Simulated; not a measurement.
in.yaml

```yaml
crystal:
  periodic: [false, false, false]
  atoms:
    - {symbol: Ga, position_ang: [0.000000, -0.125735, 1.460312]}
    - {symbol: P, position_ang: [0.000000, 0.588814, -0.736424]}
    - {symbol: S, position_ang: [0.000000, -0.357893, -2.434692]}
    - {symbol: H, position_ang: [0.000000, 1.988897, -0.931726]}
basis:
  gaussian: {orbitals: STO-3G, fitting: {mean_field: def2-universal-jkfit}, point_charges: [{charge: -0.50, position_ang: [4.538, 0.024, 0.978]}]}
total_charge: 1
magnetization: {spin_polarized: false, initial_magnetization: 4}
correlation: {active_space: {ras: {orbitals: [5, 4, 4], electrons: 14, max_holes: 3, max_particles: 3}, fixed_orbitals: true}}
```

```sh
$ dft run in.yaml --threads 1 --pin off --events-out ev --progress --plain --max-ram 2393MiB
```

Roughly how long does this take on 1 thread of Arm Neoverse V2, shared host, and how much host memory?

9 s wall and 0.29 GiB.

```
540 factors; integrals over basis functions are off by at most 1.6e-2 eV
mean field evaluation 1: about -71573.5362 eV, gradient 6.6e1 eV
mean field evaluation 2: about -71487.1533 eV, gradient 7.8e1 eV
mean field evaluation 4: about -71599.5675 eV, gradient 1.4e1 eV
mean field evaluation 8: about -71598.9936 eV, gradient 1.8e1 eV
mean field evaluation 16: about -71606.2748 eV, gradient 1.7e0 eV
mean field evaluation 32: about -71606.7400 eV, gradient 3.5e-1 eV
mean field evaluation 64: about -71605.5873 eV, gradient 1.0e0 eV
mean field evaluation 96: about -71606.4733 eV, gradient 6.5e-1 eV
mean field evaluation 128: about -71602.8433 eV, gradient 1.0e1 eV
mean field -71606.79745384 eV, -2631.5012695981 hartree, gradient 2.9e-6 eV, S^2 6.000000; 13 other end points of the search recorded, 0 dependent functions left out
reference -71606.79745384 eV, -2631.5012695981 hartree; 33, 29 occupied and 4, 8 virtual orbitals, 540 factors
state -71609.23035646 eV, -2631.5906771204 hartree
Total energy: -71609.23035646 eV, -2631.5906771204 hartree
```

Natural occupations: 1.9880 1.9745 1.9662 1.9392 1.8836 1.0671 1.0000 0.9986 0.9845 0.1040 0.0454 0.0246 0.0244.
